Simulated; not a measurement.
Input (HF/3-21G): The .json file is the Basis Set Exchange's 3-21G.

Input:
```yaml
crystal:
  periodic: [false, false, false]
  atoms:
    - {symbol: C, position_ang: [-0.00111041, -0.33361215, 0.75267130]}
    - {symbol: N, position_ang: [0.03096059, 0.96072880, 0.00353193]}
    - {symbol: C, position_ang: [-0.02019322, -0.32745416, -0.75510157]}
    - {symbol: H, position_ang: [-0.90563898, -0.66586803, 1.26534098]}
    - {symbol: H, position_ang: [-0.93744110, -0.65560554, -1.24741153]}
    - {symbol: H, position_ang: [0.89298990, -0.72374636, 1.24234062]}
    - {symbol: H, position_ang: [0.86118777, -0.71348387, -1.27041189]}
basis:
  gaussian:
    orbitals: 3-21G.json
hamiltonian:
  xc: {name: HF}
total_charge: -1
phonons: {temperatures: {t_min: 298.15, t_max: 298.15, t_step: 100}}
```

**Question.** Which harmonic wavenumbers does it give?

**Answer.** 696, 857, 905, 1010, 1115, 1147, 1158, 1191, 1262, 1671, 1687, 3050, 3056, 3078, 3091 cm⁻¹ (unscaled; negative means imaginary).
